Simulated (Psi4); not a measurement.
**r2SCAN/6-31G(d) (spherical functions) run of C3H4F2 (SMILES C/C(F)=C\F)**

Aim: the vertical ionisation energy of C3H4F2 at r2SCAN/6-31G* (spherical functions), from 2 runs. The job is set up through a Python script.

Program for the calculation: Psi4 1.11.

1 further run of the same task is left out (set aside as unsound or not needed).

## 1. The molecule

The species is C3H4F2 (9 atoms), meant as a singlet with charge 0. SMILES: `C/C(F)=C\F`. The shape is that of a PBE0-D4/def2-TZVP optimisation.

Bond lengths: C1–C2 1.476 Å, C2–F3 1.346 Å, C2–C4 1.323 Å, C4–F5 1.339 Å, C1–H6 1.089 Å, C1–H7 1.093 Å, C1–H8 1.093 Å, C4–H9 1.082 Å. Some angles: C1–C2–F3 114.4°, C1–C2–C4 128.4°, F3–C2–C4 117.1°, C2–C4–F5 120.9°, C2–C1–H6 110.3°, C2–C1–H7 110.4°, C2–C1–H8 110.3°, C2–C4–H9 124.5°, F5–C4–H9 114.6°, H6–C1–H7 109.0°.

## 2. Energy and gradient at r2SCAN/6-31G(d) (spherical functions)

Input file run.py:

```python
import psi4

psi4.set_memory('2200 MB')
psi4.set_num_threads(1)
psi4.core.set_output_file('run.log', False)

molecule = psi4.geometry("""
0 1
C     -0.083600    -0.905600    -0.707100
C      0.463600     0.193800     0.110900
F      1.803900     0.306600     0.067200
C     -0.190800     1.061800     0.864700
F     -1.525900     1.018200     0.962800
H     -1.168900    -0.934100    -0.623300
H      0.324300    -1.864700    -0.376800
H      0.189000    -0.770100    -1.757300
H      0.276900     1.847900     1.441900
units angstrom
symmetry c1
no_reorient
no_com
""")

psi4.set_options({
    'basis': '6-31G*',
    'reference': 'rks',
    'puream': True,
    'e_convergence': 1e-09,
    'd_convergence': 1e-08,
    'scf_type': 'pk',
    'dft_radial_points': 99,
    'dft_spherical_points': 590,
})

result, w = psi4.gradient("r2scan", return_wfn=True)
psi4.oeprop(w, "DIPOLE", "MULLIKEN_CHARGES", "MAYER_INDICES")
print('gradient / Eh bohr^-1')
print(result.np.round(6))
print(f'energy = {w.energy():.10f} Eh')
```

Run with:

```bash
$ python run.py
```

run.log:

```text
[...]
  Running in c1 symmetry.
[...]
  Nuclear repulsion =  172.975178843140867
[...]
  Multiplicity = 1
[...]
  Nalpha       = 20
  Nbeta        = 20
[...]
    Number of basis functions: 78
[...]
   @RKS iter   1:  -316.00886645868536   -2.11763e-01   7.92607e-03 ADIIS/DIIS
[...]
   @RKS iter  12:  -316.20521617092675   -2.61480e-12   5.54542e-09 DIIS
[...]
    Orbital Energies [Eh]
    ---------------------
    Doubly Occupied:
       1A    -24.507596     2A    -24.505429     3A    -10.123857
       4A    -10.111726     5A    -10.049191     6A     -1.181222
       7A     -1.176371     8A     -0.760393     9A     -0.678676
      10A     -0.553661    11A     -0.500605    12A     -0.482363
      13A     -0.439611    14A     -0.420281    15A     -0.400279
      16A     -0.377983    17A     -0.372595    18A     -0.352760
      19A     -0.316201    20A     -0.208205
[...]
  @RKS Final Energy:  -316.20521617092675
   => Energetics <=
    Nuclear Repulsion Energy =            172.9751788431408670
    One-Electron Energy =                -778.2972523352406142
    Two-Electron Energy =                 327.6931668718634683
    DFT Exchange-Correlation Energy =     -38.5763095506904605
    Empirical Dispersion Energy =           0.0000000000000000
    VV10 Nonlocal Energy =                  0.0000000000000000
    Total Energy =                       -316.2052161709267466
[...]
  -Total Gradient:
     Atom            X                  Y                   Z
    ------   -----------------  -----------------  -----------------
       1        0.001254937819     0.000151749180     0.000069590138
       2       -0.000569917386     0.005317189377     0.004282326082
       3       -0.010126042319    -0.000501167362     0.000603241865
       4       -0.000883898692    -0.006711521948    -0.005231598240
       5        0.010482386882     0.000422605483    -0.000705944514
       6        0.003033510335     0.000160261618    -0.000175365142
       7       -0.001059813190     0.003020096186    -0.000319928904
       8       -0.000701140433     0.000296231757     0.003048905245
       9       -0.001397429063    -0.002150456760    -0.001570552583
[...]
 Multipole Moments:
 ------------------------------------------------------------------------------------
     Multipole            Electronic (a.u.)      Nuclear  (a.u.)        Total (a.u.)
 ------------------------------------------------------------------------------------
 L = 1.  Multiply by 2.5417464519 to convert [e a0] to [Debye]
 Dipole X            :         -6.1872346            6.1576726           -0.0295620
 Dipole Y            :        -23.4393683           23.2477887           -0.1915796
 Dipole Z            :        -18.2252564           18.0761753           -0.1490812
 Magnitude           :                                                    0.2445441
[...]
  Mulliken Charges: (a.u.)
   Center  Symbol    Alpha    Beta     Spin     Total
       1     C     3.31285  3.31285  0.00000 -0.62571
       2     C     2.80410  2.80410  0.00000  0.39181
       3     F     4.65920  4.65920  0.00000 -0.31840
       4     C     2.97209  2.97209  0.00000  0.05583
       5     F     4.64919  4.64919  0.00000 -0.29838
       6     H     0.39552  0.39552  0.00000  0.20896
       7     H     0.39726  0.39726  0.00000  0.20548
       8     H     0.39728  0.39728  0.00000  0.20544
       9     H     0.41251  0.41251  0.00000  0.17499
   Total alpha = 20.00000, Total beta = 20.00000, Total charge =  0.00000
[...]
```

The script printed:

```text
gradient / Eh bohr^-1
[[ 1.2550e-03  1.5200e-04  7.0000e-05]
 [-5.7000e-04  5.3170e-03  4.2820e-03]
 [-1.0126e-02 -5.0100e-04  6.0300e-04]
 [-8.8400e-04 -6.7120e-03 -5.2320e-03]
 [ 1.0482e-02  4.2300e-04 -7.0600e-04]
 [ 3.0340e-03  1.6000e-04 -1.7500e-04]
 [-1.0600e-03  3.0200e-03 -3.2000e-04]
 [-7.0100e-04  2.9600e-04  3.0490e-03]
 [-1.3970e-03 -2.1500e-03 -1.5710e-03]]
energy = -316.2052161709 Eh
```

Run time: 27 s. Hardware: 1 thread of Intel Xeon 6975P-C (Granite Rapids), shared host; peak memory 1.5 GiB.

## 3. The doublet cation: the energy at U-r2SCAN/6-31G(d) (spherical functions)

Input file c3h4f2.xyz:

```xyz
9
C3H4F2
C     -0.083600    -0.905600    -0.707100
C      0.463600     0.193800     0.110900
F      1.803900     0.306600     0.067200
C     -0.190800     1.061800     0.864700
F     -1.525900     1.018200     0.962800
H     -1.168900    -0.934100    -0.623300
H      0.324300    -1.864700    -0.376800
H      0.189000    -0.770100    -1.757300
H      0.276900     1.847900     1.441900
```

Input file job.py:

```python
import psi4

psi4.set_memory('2200 MB')
psi4.set_num_threads(1)
psi4.set_output_file('c3h4f2.out', False)

with open('c3h4f2.xyz') as f:
    atoms = ''.join(f.readlines()[2:])
geom = psi4.geometry('1 2\n' + atoms + 'symmetry c1\nno_reorient\nno_com')

psi4.set_options({
    'basis': '6-31G*',
    'reference': 'uks',
    'puream': True,
    'e_convergence': 1e-09,
    'd_convergence': 1e-08,
    'scf_type': 'pk',
    'dft_radial_points': 99,
    'dft_spherical_points': 590,
    'maxiter': 100,
})

E, wfn = psi4.energy("R2SCAN", molecule=geom, return_wfn=True)
psi4.oeprop(wfn, "MULLIKEN_CHARGES", "WIBERG_LOWDIN_INDICES", "QUADRUPOLE")
print('E =', round(E, 9))
for k, v in sorted(psi4.core.scalar_variables().items()):
    print(f'{k:45s} {v:18.10f}')
```

Run with:

```bash
$ python job.py
```

c3h4f2.out, shortened:

```text
[...]
  Running in c1 symmetry.
[...]
  Nuclear repulsion =  172.975178843140867
[...]
  Multiplicity = 2
[...]
  Nalpha       = 20
  Nbeta        = 19
[...]
    Number of basis functions: 78
[...]
   @UKS iter   1:  -315.73232807658604    6.47750e-02   6.58006e-03 ADIIS/DIIS
[...]
   @UKS iter  15:  -315.86821431010509   -7.38964e-13   5.03010e-09 DIIS
[...]
   @S^2 Observed:                7.532681063E-01
[...]
  @UKS Final Energy:  -315.86821431010509
   => Energetics <=
    Nuclear Repulsion Energy =            172.9751788431408670
    One-Electron Energy =                -767.2478462752898167
    Two-Electron Energy =                 316.5795918087745804
    DFT Exchange-Correlation Energy =     -38.1751386867307119
    Empirical Dispersion Energy =           0.0000000000000000
    VV10 Nonlocal Energy =                  0.0000000000000000
    Total Energy =                       -315.8682143101050883
[...]
 Multipole Moments:
 ------------------------------------------------------------------------------------
     Multipole            Electronic (a.u.)      Nuclear  (a.u.)        Total (a.u.)
 ------------------------------------------------------------------------------------
 L = 1.  Multiply by 2.5417464519 to convert [e a0] to [Debye]
 Dipole X            :         -6.0295447            6.1576726            0.1281278
 Dipole Y            :        -22.7504036           23.2477887            0.4973852
 Dipole Z            :        -17.6881041           18.0761753            0.3880712
 Magnitude           :                                                    0.6437453
 L = 2.  Multiply by 1.3450342976 to convert [e a0^2] to [Debye ang]
 Quadrupole XX       :       -208.7169280          190.6078631          -18.1090649
 Quadrupole XY       :         30.0570131          -29.9051842            0.1518289
[...]
  Mulliken Charges: (a.u.)
   Center  Symbol    Alpha    Beta     Spin     Total
[...]
```

On the terminal:

```text
E = -315.86821431
CURRENT ENERGY                                   -315.8682143101
CURRENT REFERENCE ENERGY                         -315.8682143101
DD SOLVATION ENERGY                                 0.0000000000
DFT FUNCTIONAL TOTAL ENERGY                      -315.8682143101
DFT TOTAL ENERGY                                 -315.8682143101
DFT VV10 ENERGY                                     0.0000000000
DFT XC ENERGY                                     -38.1751386867
GRID ELECTRONS ALPHA                               20.0000001082
GRID ELECTRONS BETA                                19.0000002060
GRID ELECTRONS TOTAL                               39.0000003141
NUCLEAR REPULSION ENERGY                          172.9751788431
ONE-ELECTRON ENERGY                              -767.2478462753
PCM POLARIZATION ENERGY                             0.0000000000
PE ENERGY                                           0.0000000000
SCF ITERATION ENERGY                             -315.8682143101
SCF ITERATIONS                                     15.0000000000
SCF TOTAL ENERGY                                 -315.8682143101
TWO-ELECTRON ENERGY                               316.5795918088
XC GRID RADIAL POINTS                              99.0000000000
XC GRID SPHERICAL POINTS                          590.0000000000
XC GRID TOTAL POINTS                           494516.0000000000
```

Run time: 42 s. Hardware: 1 thread of Intel Xeon 6975P-C (Granite Rapids), shared host; peak memory 1.5 GiB.

## 4. Outcome

At r2SCAN/6-31G* (spherical functions):

| quantity | value |
| --- | --- |
| singlet C3H4F2: total energy | -316.20522 Eh |
| singlet C3H4F2: dipole moment | 0.62 D |
| singlet C3H4F2: HOMO energy | -5.67 eV |
| singlet C3H4F2: LUMO energy | 0.27 eV |
| singlet C3H4F2: HOMO–LUMO gap | 5.94 eV |
| singlet C3H4F2: largest force on an atom | 0.541 eV/Å |
| doublet cation: total energy | -315.86821 Eh |
| doublet cation: HOMO energy (highest over α and β) | -14.32 eV |
| doublet cation: LUMO energy (lowest over α and β) | -12.55 eV |
| doublet cation: ⟨S²⟩ | 0.753 |
| vertical ionisation energy (to the doublet cation) | 9.170 eV |

What this shows: Removing an electron at fixed nuclei costs 9.17 eV (211 kcal/mol). The largest force (singlet C3H4F2) is 0.54 eV/Å: the shape isn't a stationary point for this species at this level. The negative HOMO energy of the first species, 5.67 eV, lies 3.50 eV below that difference.
